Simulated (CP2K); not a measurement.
# PM6 run of H2O3 (trioxidane)

What is the vertical ionisation energy of H2O3 (trioxidane) at PM6? 

The calculation is run with CP2K 2026.2.

3 further runs of the same task are left out: 3 that didn't finish.

### Step 1. Starting point

The species is H2O3 (5 atoms), meant as a singlet with charge 0. As SMILES, `OOO`. The coordinates come from a PBE0-D4/def2-TZVP relaxation. This is a higher conformer, about 11 kJ/mol above the lowest found by a separate search.

Bond lengths: O1–O2 1.403 Å, O2–O3 1.403 Å, O1–H4 0.968 Å, O3–H5 0.968 Å. Angles: O1–O2–O3 108.0°, O2–O1–H4 102.8°, O2–O3–H5 102.8°.

### Step 2. The energy at PM6

Input file run.inp:

```
&GLOBAL
  PROJECT_NAME run
  RUN_TYPE ENERGY
  PRINT_LEVEL MEDIUM
&END GLOBAL
&FORCE_EVAL
  METHOD Quickstep
  &DFT
    &QS
      METHOD PM6
      EPS_DEFAULT 1.0E-10
      &SE
        &COULOMB
          CUTOFF [angstrom] 50
          RC_RANGE [angstrom] 0
        &END COULOMB
        &EXCHANGE
          CUTOFF [angstrom] 50
          RC_RANGE [angstrom] 0
        &END EXCHANGE
      &END SE
    &END QS
    &POISSON
      PERIODIC NONE
      POISSON_SOLVER ANALYTIC
    &END POISSON
    &SCF
      SCF_GUESS ATOMIC
      EPS_SCF 1.0E-07
      MAX_SCF 150
      &DIAGONALIZATION
        ALGORITHM STANDARD
      &END DIAGONALIZATION
      &MIXING
        METHOD DIRECT_P_MIXING
        ALPHA 0.4
      &END MIXING
    &END SCF
    # extra output
    &PRINT
      &MOMENTS
        PERIODIC F
        REFERENCE COM
        MAX_MOMENT 1
      &END MOMENTS
      &MO ON
        ENERGIES T
        OCCUPATION_NUMBERS T
        NDIGITS 6
        &EACH
          QS_SCF 0
        &END EACH
        ADD_LAST NUMERIC
      &END MO
      &HIRSHFELD OFF
      &END HIRSHFELD
    &END PRINT
  &END DFT
  # structure
  &SUBSYS
    # box in angstrom
    &CELL
      ABC 14.5 13.5 13.5
      PERIODIC NONE
    &END CELL
    &COORD
      UNIT bohr
      O     -1.8298596    -1.3227516    -0.2761457
      O     -0.2525619    -0.0823543     1.4555427
      O      2.2168188    -0.1263282     0.4933697
      H     -2.4763160     0.0532903    -1.2948214
      H      2.3418998     1.4781438    -0.3779263
    &END COORD
    &TOPOLOGY
      &CENTER_COORDINATES
      &END CENTER_COORDINATES
    &END TOPOLOGY
  &END SUBSYS
&END FORCE_EVAL
```

Command:

```bash
$ OMP_NUM_THREADS=1 cp2k.psmp run.inp > run.out
```

The program printed:

```text
CP2K| version string:                                       CP2K version 2026.2
[...]
 GLOBAL| Method name                                                        CP2K
[...]
 GLOBAL| Run type                                                         ENERGY
[...]
                             - Atoms:                                          5
[...]
                             - Spherical basis functions:                     14
[...]
 Number of electrons:                                                         20
[...]
     1 P_Mix/Diag. 0.40E+00    0.0     0.74725621       -29.4735734633 -2.95E+01
[...]
    17 DIIS/Diag.  0.61E-07    0.0     0.00000009       -32.9453428104 -3.41E-13
  *** SCF run converged in    17 steps ***
  Core-core repulsion energy [eV]:                           1033.83739701978220
  Core Hamiltonian energy [eV]:                             -1497.60894616269047
  Two-electron integral energy [eV]:                         -865.43364071255405
  Electronic energy [eV]:                                   -1930.32576651896738
  Total energy [eV]:                                         -896.48836949918518
  Atomic reference energy [eV]:                               896.14245019944133
  Heat of formation [kcal/mol]:                                -7.97708918974171
[...]
 SE_DIPOLE| Moment [Debye]          0.49363414      -2.57075063       1.40036320
 SE_DIPOLE| Derivative [a.u.]       0.00000000       0.00000000       0.00000000
 ENERGY| Total FORCE_EVAL ( QS ) energy [hartree]            -32.945342810383593
[...]
```

Wall time 0.26 s (1 thread of Arm Neoverse V1, shared host).

### Step 3. The doublet cation at the same level

Input file mol.inp:

```
&GLOBAL
  PROJECT mol
  RUN_TYPE ENERGY
  PRINT_LEVEL MEDIUM
&END GLOBAL

&FORCE_EVAL
  METHOD QUICKSTEP
  &DFT
    CHARGE 1
    MULTIPLICITY 2
    UKS T
    &QS
      METHOD PM6
      EPS_DEFAULT 1.0E-10
      &SE
        &COULOMB
          CUTOFF [angstrom] 50
          RC_RANGE [angstrom] 0
        &END COULOMB
        &EXCHANGE
          CUTOFF [angstrom] 50
          RC_RANGE [angstrom] 0
        &END EXCHANGE
      &END SE
    &END QS
    &POISSON
      PERIODIC NONE
      POISSON_SOLVER ANALYTIC
    &END POISSON
    &SCF
      SCF_GUESS ATOMIC
      EPS_SCF 1.0E-07
      MAX_SCF 150
      &DIAGONALIZATION
        ALGORITHM STANDARD
      &END DIAGONALIZATION
      &MIXING
        METHOD DIRECT_P_MIXING
        ALPHA 0.4
      &END MIXING
    &END SCF
    &PRINT
      &MOMENTS
        PERIODIC F
        REFERENCE COM
        MAX_MOMENT 1
      &END MOMENTS
      &MO ON
        ENERGIES T
        OCCUPATION_NUMBERS T
        NDIGITS 6
        &EACH
          QS_SCF 0
        &END EACH
        ADD_LAST NUMERIC
      &END MO
      &HIRSHFELD OFF
      &END HIRSHFELD
    &END PRINT
  &END DFT
  &SUBSYS
    &CELL
      ABC 14.5 13.5 13.5
      PERIODIC NONE
    &END CELL
    &COORD
      UNIT bohr
      O     -1.8298596    -1.3227516    -0.2761457
      O     -0.2525619    -0.0823543     1.4555427
      O      2.2168188    -0.1263282     0.4933697
      H     -2.4763160     0.0532903    -1.2948214
      H      2.3418998     1.4781438    -0.3779263
    &END COORD
    &TOPOLOGY
      &CENTER_COORDINATES
      &END CENTER_COORDINATES
    &END TOPOLOGY
  &END SUBSYS
&END FORCE_EVAL
```

Command:

```bash
$ OMP_NUM_THREADS=1 cp2k.psmp mol.inp > mol.out
```

The program printed:

```text
CP2K| version string:                                       CP2K version 2026.2
[...]
 GLOBAL| Method name                                                        CP2K
[...]
 GLOBAL| Run type                                                         ENERGY
[...]
                             - Atoms:                                          5
[...]
                             - Spherical basis functions:                     14
[...]
 Number of electrons:                                                         10
[...]
     1 P_Mix/Diag. 0.40E+00    0.0     0.37233370       -28.8286079878 -2.88E+01
[...]
    31 DIIS/Diag.  0.79E-07    0.0     0.00000010       -32.5581241328 -1.78E-13
  *** SCF run converged in    31 steps ***
  Core-core repulsion energy [eV]:                           1033.83739701978220
  Core Hamiltonian energy [eV]:                             -1435.66860931512088
  Two-electron integral energy [eV]:                         -968.24080226214812
  Electronic energy [eV]:                                   -1919.78901044619511
  Total energy [eV]:                                         -885.95161342641279
  Atomic reference energy [eV]:                               896.14245019944133
  Heat of formation [kcal/mol]:                               235.00629747100567
[...]
 SE_DIPOLE| Moment [Debye]          0.92036177      -3.41310043       0.46613471
 SE_DIPOLE| Derivative [a.u.]       0.00000000       0.00000000       0.00000000
 ENERGY| Total FORCE_EVAL ( QS ) energy [hartree]            -32.558124132777323
[...]
```

Run time: 0.3 s. Hardware: 1 thread of Arm Neoverse V1, shared host.

### Step 4. Summary of results

Level: PM6.

```
                                          quantity           value
                        singlet H2O3: total energy    -32.94534 Eh
                       singlet H2O3: dipole moment          2.97 D
                         singlet H2O3: HOMO energy       -10.80 eV
                   singlet H2O3: heat of formation   -8.0 kcal/mol
                      doublet cation: total energy    -32.55812 Eh
doublet cation: HOMO energy (highest over α and β)       -18.60 eV
                 doublet cation: heat of formation  235.0 kcal/mol
vertical ionisation energy (to the doublet cation)       10.537 eV
```

**Reading.** The vertical ionisation energy comes to 10.54 eV (1017 kJ/mol).
